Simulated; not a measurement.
Worked energetics: beta-cristobalite SiO2(100) with geminal silanols

beta-cristobalite SiO2(100) with geminal silanols, surface cell 10.3 x 10.3 Å, 1x1x1 k points. Calculation: PBE-D3(BJ) (plane waves to 420 eV, PAW). The slab states were run without spin polarisation. Energies are electronic; tops by NEB or saddle search, between relaxed ends that need not be the lowest states, on an unconverged cell and mesh. The saddle order is not shown.

Consider this step: H2O attacks the fragment of BCl3 (twice exchanged) and HCl forms, starting from the surface left by an earlier step (the surface fragment of BCl3 exchanges a second ligand with a neighbouring O-H group), after HCl has left.

Total energies of the cell in eV (only differences have meaning):

```json
[
 {"state": "slab before H2O arrives", "energy (eV)": "-22745.462"},
 {"state": "free H2O in a box", "energy (eV)": "-599.232"},
 {"state": "start", "energy (eV)": "-23344.960"},
 {"state": "top of the barrier", "energy (eV)": "-23344.687"},
 {"state": "end", "energy (eV)": "-23345.496"}
]
```

Problem. Work out the barrier, the reaction energy, the back barrier, the adsorption energy, whether reaction or desorption wins, the rate at 473 K and the temperature at which it reaches one per second, for an assumed prefactor of 1e13 per second.

Solution. Barrier = -23344.687 - (-23344.960) = 0.27 eV. Reaction energy = -23345.496 - (-23344.960) = -0.54 eV. Back barrier = -23344.687 - (-23345.496) = 0.81 eV.
Adsorption energy = -23344.960 - (-22745.462) - (-599.232) = -0.27 eV. Against the free H2O and the slab the top lies at adsorption energy + barrier = 0.00 eV, about level with the separated reactants.
With equal prefactors, reaction over desorption at 473 K = exp((0.27 - 0.27) / 0.0408) = about 10^0.0; desorption usually has the larger prefactor, which lowers this ratio.
With an assumed prefactor of 1e13 per second, the rate at 473 K (kT = 0.0408 eV) is 1e13 x exp(-0.27 / 0.0408) = about 10^10.1 per second, and it reaches one per second at T = 0.27 / (8.617e-5 x ln 1e13) = about 100 K. A hydrogen atom moves in this step, so zero-point energy and tunnelling, left out here, usually make it faster, above all at low temperature.

The cristobalite slab is an idealised model of a hydroxylated silica surface, not a relaxed bulk phase.
